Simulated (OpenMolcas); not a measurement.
# CASSCF(10,10)/STO-3G (RICD fitting) run of C5H10O (3-pentanone)

We compute a structure relaxation of C5H10O (3-pentanone). 

The calculation is run with OpenMolcas 26.06.

## (1) Starting point

C5H10O: 16 atoms, total charge 0, spin state singlet. As SMILES, `CCC(=O)CC`. The shape is that of a PBE0-D4/def2-TZVP optimisation. This is one conformer, not always the lowest. The run starts from this shape.

Bond lengths: C1–C2 1.514 Å, C2–C3 1.512 Å, C3–O4 1.206 Å, C3–C5 1.512 Å, C5–C6 1.514 Å, C1–H7 1.091 Å, C1–H8 1.091 Å, C1–H9 1.092 Å, C2–H10 1.097 Å, C2–H11 1.097 Å, C5–H12 1.097 Å, C5–H13 1.097 Å, C6–H14 1.091 Å, C6–H15 1.092 Å, C6–H16 1.091 Å. Some angles: C1–C2–C3 113.7°, C2–C3–O4 121.9°, C2–C3–C5 116.2°, O4–C3–C5 121.9°, C3–C5–C6 113.7°, C1–C2–H10 111.3°, C1–C2–H11 111.3°, C3–C2–H10 107.5°, C3–C2–H11 107.6°, C2–C1–H7 110.9°.

## (2) A geometry optimisation at CASSCF(10,10)/STO-3G (RICD fitting)

Input file step10.input:

```
* C5H10O CASSCF

&gateway
  coord
  16
  angstrom
  C       -2.246120      -1.111570      -0.497920
  C       -0.813390      -0.753360      -0.829310
  C       -0.131460       0.076180       0.234790
  O       -0.698810       0.405660       1.247000
  C        1.301850       0.469420      -0.041720
  C        1.930830       1.294940       1.059990
  H       -2.300610      -1.680760       0.431140
  H       -2.850420      -0.213780      -0.360250
  H       -2.691090      -1.708820      -1.295960
  H       -0.204480      -1.651680      -0.988960
  H       -0.748960      -0.198670      -1.773420
  H        1.319190       1.003540      -0.999660
  H        1.868880      -0.451830      -0.223250
  H        1.373650       2.218890       1.221120
  H        2.962200       1.551960       0.811390
  H        1.928750       0.749880       2.005000
  basis = STO-3G
  group = NoSym
  ricd
>>> COPY $CurrDir/step2.RasOrb $Project.RasOrb
>>> EXPORT MOLCAS_MAXITER=40
>>> Do While

&seward

&rasscf
  fileorb = $Project.RasOrb
  spin = 1
  nactel = 10 0 0
  inactive = 19
  ras2 = 10
  orblisting = Nothing
  orbappear = Compact

&slapaf
>>> EndDo
```

Started as:

```
export MOLCAS_MEM=1860
pymolcas step10.input > step10.log
```

The program printed:

```text
--- Start Module: gateway ---
[...]
--- Stop Module: gateway /rc=_RC_ALL_IS_WELL_ ---
[...]
      Basis functions           40
[...]
      Number of active orbitals                 10
[...]
      Spin quantum number                      0.0
[...]
      Active orbitals                           10
[...]
      Number of CSFs                         19404
[...]
      Number of root(s) required                 1
[...]
      Convergence after  9 iterations
[...]
      printout of CI-coefficients larger than  0.05 for root  1
      energy=    -266.802722
      conf/sym  1111111111     Coeff  Weight
             1  2222200000  -0.95794 0.91766
           102  2220220000   0.19607 0.03844
           120  22ud2u0d00   0.06769 0.00458
           133  2u2d2ud000  -0.05772 0.00333
           204  u2d2200u0d   0.05096 0.00260
           251  0222200002   0.05589 0.00312
[...]
      Natural orbitals and occupation numbers for root  1
      sym 1:   1.980007   1.976934   1.983486   1.899333   1.990800   0.101722   0.019124   0.025394   0.000381   0.022820
      ************************************************************************************************************************
      *                                                    Final results                                                     *
[...]
::    RASSCF root number  1 Total energy:   -266.80272151
[...]
 *              Molecular gradients               *
 **************************************************
  Irreducible representation: a
 ------------------------------------------------------------------------------------------
                              X                       Y                       Z
 ------------------------------------------------------------------------------------------
  C1                2.45452263540766E-02    5.39546507106525E-03   -6.97544071131873E-03
  C2               -1.30835968029792E-02    2.51552312138039E-02    5.56455519356618E-02
  C3               -2.38521184949883E-02    1.38572885603070E-02    4.25613376583396E-02
  O4                5.84317985292770E-02   -3.39314732842295E-02   -1.04248107748054E-01
  C5               -4.31146360728754E-02    7.47739695761662E-03    4.45703085512834E-02
  C6               -9.55849412330156E-03   -1.41074932952319E-02   -1.97313697731398E-02
  H7               -8.39618151224242E-04   -2.58082198461018E-04    3.07875938061564E-03
  H8               -1.68551335393197E-03    2.00241462905870E-03    1.87050615307272E-03
[...]
--- Start Module: slapaf ---
[...]
 Geometry is converged in   8 iterations to a Minimum Structure
*****************************************************************************************************************
*****************************************************************************************************************
++ Geometry section
********************************************************************************
  Geometrical information of the final structure
********************************************************************************
  NOTE: on convergence the final predicted structure will be printed here.
  This is not identical to the structure printed in the head of the output.
 *********************************************************
[...]
--- Stop Module: slapaf /rc=_RC_INVOKED_OTHER_MODULE_ ---
--- Start Module: last_energy ---
[...]
      Convergence after  4 iterations
[...]
      Natural orbitals and occupation numbers for root  1
      sym 1:   1.972797   1.970881   1.978718   1.875544   1.989457   0.125669   0.023638   0.033790   0.000417   0.029091
      ************************************************************************************************************************
      *                                                    Final results                                                     *
[...]
::    RASSCF root number  1 Total energy:   -266.81999672
[...]
      Total electronic charge=   48.000000
      Total            charge=   -0.000000
[...]
      Dipole Moment (debye):
      Origin of the operator (angstrom)=   -0.1218    0.0708    0.2174
                   X=  6.9965E-01               Y= -3.9627E-01               Z= -1.2296E+00           Total=  1.4692E+00
      Quadrupole Moment (debye*angstrom):
[...]
--- Stop Module: last_energy /rc=_RC_ALL_IS_WELL_ ---
[...]
```

It took 31 s on 1 thread of Intel Xeon Platinum 8488C (Sapphire Rapids), shared host.

Step by step:

| step | energy from the first frame kept (eV) | largest force (eV/Å) |
| --- | --- | --- |
| 0 | 0.0000 | 6.3882 |
| 1 | -0.4206 | 0.7442 |
| 2 | -0.4633 | 0.5080 |
| 3 | -0.4683 | 0.1299 |
| 4 | -0.4695 | 0.0344 |
| 5 | -0.4700 | 0.0635 |
| 6 | -0.4701 | 0.0286 |
| 7 | -0.4701 | 0.0018 |

After the run. Bond lengths: C1–C2 1.544 Å, C2–C3 1.591 Å, C3–O4 1.270 Å, C3–C5 1.593 Å, C5–C6 1.544 Å, C1–H7 1.087 Å, C1–H8 1.088 Å, C1–H9 1.088 Å, C2–H10 1.090 Å, C2–H11 1.090 Å, C5–H12 1.090 Å, C5–H13 1.090 Å, C6–H14 1.088 Å, C6–H15 1.088 Å, C6–H16 1.088 Å. Some angles: C1–C2–C3 112.3°, C2–C3–O4 122.6°, C2–C3–C5 114.7°, O4–C3–C5 122.7°, C3–C5–C6 112.3°, C1–C2–H10 110.3°, C1–C2–H11 110.4°, C3–C2–H10 108.1°, C3–C2–H11 108.1°, C2–C1–H7 110.7°.

## (3) Results

At CASSCF(10,10)/STO-3G (RICD fitting):

| quantity | value |
| --- | --- |
| total energy at the end | -266.82000 Eh |
| dipole moment (CASSCF density) | 1.47 D |

What this shows: At the final geometry: Bond lengths: C1–C2 1.544 Å, C2–C3 1.591 Å, C3–O4 1.270 Å, C3–C5 1.593 Å, C5–C6 1.544 Å, C1–H7 1.087 Å, C1–H8 1.088 Å, C1–H9 1.088 Å, C2–H10 1.090 Å, C2–H11 1.090 Å, C5–H12 1.090 Å, C5–H13 1.090 Å, C6–H14 1.088 Å, C6–H15 1.088 Å, C6–H16 1.088 Å. Some angles: C1–C2–C3 112.3°, C2–C3–O4 122.6°, C2–C3–C5 114.7°, O4–C3–C5 122.7°, C3–C5–C6 112.3°, C1–C2–H10 110.3°, C1–C2–H11 110.4°, C3–C2–H10 108.1°, C3–C2–H11 108.1°, C2–C1–H7 110.7°. The optimisation took 7 steps and changed the energy by -0.470 eV.
